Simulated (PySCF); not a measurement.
Isomers of C5H8. All species are isolated molecules in the gas phase. One relaxed conformer stands for each flexible species; it need not be the lowest. Strings in code marks are SMILES.

The HOMO from two functionals at the same geometries (B3LYP-D3(BJ)/def2-TZVP), both in PySCF: PBE-D3(BJ)/def2-TZVP and B3LYP-D3(BJ)/def2-TZVP. B3LYP has the VWN-RPA correlation part, as in Gaussian. 

```json
[
 {"species": "`C1C(C)(C=1)C`", "PBE-D3(BJ)/def2-TZVP (eV)": "-6.07"},
 {"species": "`C=C1C[C@@H]1C`", "PBE-D3(BJ)/def2-TZVP (eV)": "-6.25"},
 {"species": "`C(/C)=C\\C=C` (C–C–C–C torsion 180°)", "PBE-D3(BJ)/def2-TZVP (eV)": "-5.50"},
 {"species": "`C=C/C=C\\C` (C–C–C–C torsion 180°)", "PBE-D3(BJ)/def2-TZVP (eV)": "-5.52"},
 {"species": "`CCC1C=C1` (C–C–C–C torsion 147°)", "PBE-D3(BJ)/def2-TZVP (eV)": "-6.03"},
 {"species": "`C1[C@]2([C@@H]1C2)C`", "PBE-D3(BJ)/def2-TZVP (eV)": "-5.56"},
 {"species": "`C#CCCC`", "PBE-D3(BJ)/def2-TZVP (eV)": "-6.43"},
 {"species": "`CC1[C@@H](C)C=1`", "PBE-D3(BJ)/def2-TZVP (eV)": "-5.70"},
 {"species": "`C=CCC=C` (C–C–C–C torsion 117°, C–C–C–C torsion 117°)", "PBE-D3(BJ)/def2-TZVP (eV)": "-6.27"},
 {"species": "`C=C=C(C)C`", "PBE-D3(BJ)/def2-TZVP (eV)": "-5.75"}
]
```

**Question.** What does B3LYP-D3(BJ)/def2-TZVP give for each?

**Answer.** 
- `C1C(C)(C=1)C`: -6.98
- `C=C1C[C@@H]1C`: -7.15
- `C(/C)=C\C=C` (C–C–C–C torsion 180°): -6.26
- `C=C/C=C\C` (C–C–C–C torsion 180°): -6.28
- `CCC1C=C1` (C–C–C–C torsion 147°): -6.95
- `C1[C@]2([C@@H]1C2)C`: -6.54
- `C#CCCC`: -7.42
- `CC1[C@@H](C)C=1`: -6.62
- `C=CCC=C` (C–C–C–C torsion 117°, C–C–C–C torsion 117°): -7.15
- `C=C=C(C)C`: -6.69
Over these rows, drawn at random from the members with no instability flagged (it was tested for open shells, ions and some series alone), PBE minus B3LYP-D3(BJ): mean +0.90 eV, from +0.77 eV to +1.00 eV.
